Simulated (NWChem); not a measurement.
# CClO+ (SMILES [O+]#CCl) at 5 levels

Wanted: a comparison of 5 runs (HF/STO-3G, B3LYP/aug-cc-pVDZ, B2PLYP/STO-3G, PBE0/def2-SVP, B3LYP/6-31G*) of CClO+. 

The calculation is run with NWChem 7.3.0.

## Step 1: The structure to begin with

CClO+ has 3 atoms, charge +1, and is taken as a singlet. SMILES: `[O+]#CCl`. The coordinates come from a GFN2-xTB relaxation.

Bond lengths: O1–C2 1.122 Å, C2–Cl3 1.528 Å. Angles: O1–C2–Cl3 179.7°.

## Step 2: Energy and gradient at HF/STO-3G (run 1)

run.py reads:

```python
from ase import Atoms
from ase.calculators.nwchem import NWChem

atoms = Atoms(['O', 'C', 'Cl'], positions=[
    [-0.677350, 1.027910, -0.255880],
    [-0.074560, 0.109500, -0.028570],
    [0.751910, -1.137410, 0.284450],
])

calc = NWChem(
    label='cclo',
    theory='scf',
    memory='2200 mb',
    basis='STO-3G',
    basispar='spherical bse',
    charge=1,
    scf={'nopen': '0', 'rhf': None, 'thresh': '1e-08', 'maxiter': '80'},
)
atoms.calc = calc

forces = atoms.get_forces()
e = atoms.get_potential_energy()
print(f"E = {e:.6f} eV")
print("forces (eV/A):")
for s, f in zip(atoms.symbols, forces):
    print(f"{s:2s} {f[0]:10.5f} {f[1]:10.5f} {f[2]:10.5f}")
print("dipole (e A):", atoms.get_dipole_moment().round(4))
```

The run is started by

```bash
$ export ASE_NWCHEM_COMMAND="nwchem PREFIX.nwi > PREFIX.nwo"
$ python run.py
```

Standard output:

```text
E = -15387.084149 eV
forces (eV/A):
O    -2.34042    3.53712   -0.88575
C    -2.19577    3.32773   -0.83000
Cl    4.53620   -6.86485    1.71575
dipole (e A): [ 0.1349 -0.2063  0.0508]
```

The calculator wrote cclo.nwi:

```
title "cclo"

permanent_dir cclo

scratch_dir cclo

start cclo

geometry units angstrom nocenter noautosym noautoz
  O  -6.7735000000000001e-01 1.0279100000000001e+00 -2.5588000000000000e-01
  C  -7.4560000000000001e-02 1.0950000000000000e-01 -2.8570000000000002e-02
  Cl 7.5190999999999997e-01 -1.1374100000000000e+00 2.8444999999999998e-01
end

charge 1

memory 2200 mb

basis spherical bse noprint
   * library STO-3G
end

scf
  nopen 0
  rhf
  thresh 1e-08
  maxiter 80
end

task scf gradient
```

cclo.nwo:

```text
Northwest Computational Chemistry Package (NWChem) 7.3.0
             --------------------------------------------------------

           Job information
           ---------------

    nwchem branch   = 7.3.0
    use scalapack   = T
    input           = cclo.nwi
    prefix          = cclo.
    data base       = cclo/cclo.db
    status          = startup
    nproc           =        1

           Memory information
           ------------------

[... 5 lines left out ...]
    hardfail = no
[... 108 lines left out ...]
 Total energy =    -554.779994
[... 8 lines left out ...]
         Quadratically convergent ROHF
[... 15 lines left out ...]
       Final RHF  results
[... 4 lines left out ...]
      Two-electron energy =    286.449169650906
[... 28 lines left out ...]
                       ROHF Final Molecular Orbital Analysis
[... 163 lines left out ...]
                 ----------------------------------------
                 |  Time  |  1-e(secs)   |  2-e(secs)   |
                 ----------------------------------------
                 |  CPU   |       0.00   |       0.20   |
                 ----------------------------------------
                 |  WALL  |       0.00   |       0.20   |
                 ----------------------------------------

 Task  times  cpu:        0.7s     wall:        0.7s
 Total times  cpu:        0.8s     wall:        0.8s
```

It took 1.9 s on 1 thread of Intel Xeon Platinum 8259CL at 2.50GHz (Skylake/Cascade Lake), shared host; peak memory 0.099 GiB.

## Step 3: Energy and gradient at B3LYP/aug-cc-pVDZ (run 2)

cclo.nw reads:

```
START cclo
TITLE "CClO"
memory stack 880 mb heap 220 mb global 1100 mb
charge 1
GEOMETRY units angstrom noautosym nocenter noautoz
 O       -0.677350       1.027910      -0.255880
 C       -0.074560       0.109500      -0.028570
 Cl       0.751910      -1.137410       0.284450
END
BASIS spherical bse
 O library aug-cc-pVDZ
 C library aug-cc-pVDZ
 Cl library aug-cc-pVDZ
END
DFT
 xc b3lyp
 mult 1
 grid xfine
 convergence energy 1e-08
 iterations 100
 mulliken
 print low
END
TASK dft gradient
```

The run is started by

```bash
$ nwchem cclo.nw > cclo.out
```

Standard output:

```text
[...]
 d= 0,ls=0.0,diis     1   -573.0157829354 -6.58D+02  2.63D-02  2.00D+00     3.7
[...]
 d= 0,ls=0.0,diis    10   -573.1886200963 -1.08D-09  4.41D-07  2.37D-09    26.6
         Total DFT energy =     -573.188620096309
      One electron energy =     -947.741285852802
           Coulomb energy =      331.346412663278
    Exchange-Corr. energy =      -41.908740450901
 Nuclear repulsion energy =       85.114993544115
[...]
      Total Density - Mulliken Population Analysis
     ---------------------------------------------
    Atom       Charge   Shell Charges
 -----------   ------   -------------------------------------------------------
    1 O    8     7.87   2.01  0.89  0.87  0.01  2.77  1.24  0.01  0.03  0.03
    2 C    6     5.79   2.02  0.72  0.51  0.08  1.99  0.29  0.01  0.17  0.00
    3 Cl  17    16.34   2.00  2.05  0.99  0.95 -0.03  6.01  3.04  1.31 -0.05  0.07 -0.01
[...]
                         DFT ENERGY GRADIENTS
    atom               coordinates                        gradient
                 x          y          z           x          y          z
   1 O      -1.280006   1.942468  -0.483543    0.012049  -0.017869   0.004598
   2 C      -0.140898   0.206925  -0.053989    0.015297  -0.023744   0.005720
   3 Cl      1.420904  -2.149393   0.537533   -0.027346   0.041613  -0.010318
 Task  times  cpu:       43.3s     wall:       43.3s
 Total times  cpu:       43.3s     wall:       43.3s
```

Wall time 44 s (1 thread of Intel Xeon Platinum 8259CL at 2.50GHz (Skylake/Cascade Lake), shared host); peak memory 0.12 GiB.

Run 3 isn't shown in full; the table further down has it.

## Step 4: Energy and gradient at PBE0/def2-SVP (run 4)

run.py reads:

```python
from ase import Atoms
from ase.calculators.nwchem import NWChem

mol = Atoms('OCCl', positions=[
    [-0.677350, 1.027910, -0.255880],
    [-0.074560, 0.109500, -0.028570],
    [0.751910, -1.137410, 0.284450],
])

calc = NWChem(
    label='cclo',
    theory='dft',
    memory='2200 mb',
    basis='def2-SVP',
    basispar='spherical bse',
    charge=1,
    dft={'xc': 'pbe0', 'mult': '1', 'grid': 'xfine', 'convergence': 'energy 1e-08', 'iterations': '100', 'mulliken': None},
)
mol.calc = calc

forces = mol.get_forces()
e = mol.get_potential_energy()
print(f"E = {e:.6f} eV")
print("forces (eV/A):")
for s, f in zip(mol.symbols, forces):
    print(f"{s:2s} {f[0]:10.5f} {f[1]:10.5f} {f[2]:10.5f}")
print("dipole (e A):", mol.get_dipole_moment().round(4))
```

The run is started by

```bash
$ export ASE_NWCHEM_COMMAND="nwchem PREFIX.nwi > PREFIX.nwo"
$ python run.py
```

Standard output:

```text
E = -15582.645222 eV
forces (eV/A):
O    -0.13730    0.18378   -0.05461
C    -0.83401    1.30021   -0.31121
Cl    0.97131   -1.48399    0.36582
dipole (e A): [ 0.33   -0.5012  0.1246]
```

The calculator wrote cclo.nwi:

```
title "cclo"

permanent_dir cclo

scratch_dir cclo

start cclo

geometry units angstrom nocenter noautosym noautoz
  O  -6.7735000000000001e-01 1.0279100000000001e+00 -2.5588000000000000e-01
  C  -7.4560000000000001e-02 1.0950000000000000e-01 -2.8570000000000002e-02
  Cl 7.5190999999999997e-01 -1.1374100000000000e+00 2.8444999999999998e-01
end

charge 1

memory 2200 mb

basis spherical bse noprint
   * library def2-SVP
end

dft
  xc pbe0
  mult 1
  grid xfine
  convergence energy 1e-08
  iterations 100
  mulliken
end

task dft gradient
```

cclo.nwo:

```text
Northwest Computational Chemistry Package (NWChem) 7.3.0
             --------------------------------------------------------

           Job information
           ---------------

    nwchem branch   = 7.3.0
    use scalapack   = T
    input           = cclo.nwi
    prefix          = cclo.
    data base       = cclo/cclo.db
    status          = startup
    nproc           =        1

           Memory information
           ------------------

[... 5 lines left out ...]
    hardfail = no
[... 86 lines left out ...]
  convergence criterion.
[... 41 lines left out ...]
          Spatial weights used:  Erf1
[... 34 lines left out ...]
 1-e energy   =    -926.247051
[... 41 lines left out ...]
           Coulomb energy =      331.036682835216
[... 400 lines left out ...]
          Convergence on density requested:  1.00D-05
[... 27 lines left out ...]
          total energy or number of iterations.
[... 34 lines left out ...]
                 ----------------------------------------
                 |  Time  |  1-e(secs)   |  2-e(secs)   |
                 ----------------------------------------
                 |  CPU   |       0.00   |       0.90   |
                 ----------------------------------------
                 |  WALL  |       0.00   |       0.90   |
                 ----------------------------------------

 Task  times  cpu:        7.7s     wall:        7.7s
 Total times  cpu:        7.7s     wall:        7.7s
```

Run time: 9 s. Hardware: 1 thread of Intel Xeon Platinum 8259CL at 2.50GHz (Skylake/Cascade Lake), shared host; peak memory 0.12 GiB.

## Step 5: Energy and gradient at B3LYP/6-31G(d) (Cartesian functions) (run 5)

cclo.nw reads:

```
start cclo
memory stack 880 mb heap 220 mb global 1100 mb
charge 1

geometry units bohr noautosym nocenter noautoz
 O   -1.28000599   1.94246838  -0.48354312
 C   -0.14089798   0.20692501  -0.05398948
 Cl   1.42090397  -2.14939339   0.53753260
end

basis
 * library 6-31G*
end

dft
 xc b3lyp
 grid xfine
 convergence energy 1e-08
 iterations 100
 mulliken
end

task dft gradient
```

The run is started by

```bash
$ nwchem cclo.nw > cclo.out
```

Standard output:

```text
[...]
          Wavefunction type:  closed shell.
          No. of atoms     :     3
          No. of electrons :    30
[...]
          Charge           :     1
          Spin multiplicity:     1
[...]
          AO basis - number of functions:    49
[...]
              XC Information
              --------------
                         B3LYP Method XC Potential
                     Hartree-Fock (Exact) Exchange  0.200
                        Slater Exchange Functional  0.800 local
                    Becke 1988 Exchange Functional  0.720 non-local
              Lee-Yang-Parr Correlation Functional  0.810
                  VWN I RPA Correlation Functional  0.190 local
[...]
 d= 0,ls=0.0,diis     1   -572.9668734207 -6.58D+02  3.93D-02  2.34D+00     1.0
[...]
 d= 0,ls=0.0,diis    10   -573.1480135151 -2.49D-09  8.89D-07  3.56D-09     7.8
         Total DFT energy =     -573.148013515127
      One electron energy =     -947.645430419795
           Coulomb energy =      331.265678933484
    Exchange-Corr. energy =      -41.883249471373
 Nuclear repulsion energy =       85.114987442556
[...]
  wavefunction    = closed shell
                         DFT ENERGY GRADIENTS
    atom               coordinates                        gradient
                 x          y          z           x          y          z
   1 O      -1.280006   1.942468  -0.483543    0.016817  -0.025155   0.006394
   2 C      -0.140898   0.206925  -0.053989    0.007965  -0.012576   0.002955
   3 Cl      1.420904  -2.149393   0.537533   -0.024782   0.037731  -0.009348
[...]
```

Wall time 11 s (1 thread of Intel Xeon Platinum 8259CL at 2.50GHz (Skylake/Cascade Lake), shared host); peak memory 0.12 GiB.

## Step 6: The series

| run | level | iteration cap | module | energy (Eh) | HOMO energy (eV) | LUMO energy (eV) | HOMO–LUMO gap (eV) | wall time |
| --- | --- | --- | --- | --- | --- | --- | --- | --- |
| 1 | HF/STO-3G | 80 | scf | -565.464917 | -21.90 | -3.40 | 18.50 | 1.9 s |
| 2 | B3LYP/aug-cc-pVDZ | 100 | dft | -573.188620 | – | – | – | 44 s |
| 3 | B2PLYP/STO-3G | 100 | dft | -566.330940 | – | – | – | 2.5 s |
| 4 | PBE0/def2-SVP | 100 | dft | -572.651654 | -18.90 | -8.95 | 9.95 | 9 s |
| 5 | B3LYP/6-31G* (Cartesian functions) | 100 | dft | -573.148014 | -18.45 | -9.10 | 9.35 | 11 s |

## Step 7: Outcome

| quantity | value |
| --- | --- |
| run 5: total energy | -573.14801 Eh |
| run 5: HOMO energy | -18.45 eV |
| run 5: LUMO energy | -9.10 eV |
| run 5: HOMO–LUMO gap | 9.35 eV |
| run 5: largest force on an atom | 2.371 eV/Å |

In words: Over runs 1, 4, 5 the HOMO–LUMO gap runs from 9.35 eV (B3LYP/6-31G*) to 18.50 eV (HF/STO-3G). The two ends differ in method and basis. Totals of different functionals can't be ranked against each other. In runs 1, 3 the basis is minimal, so the values are rough. All runs together took 69 s, the longest 44 s.
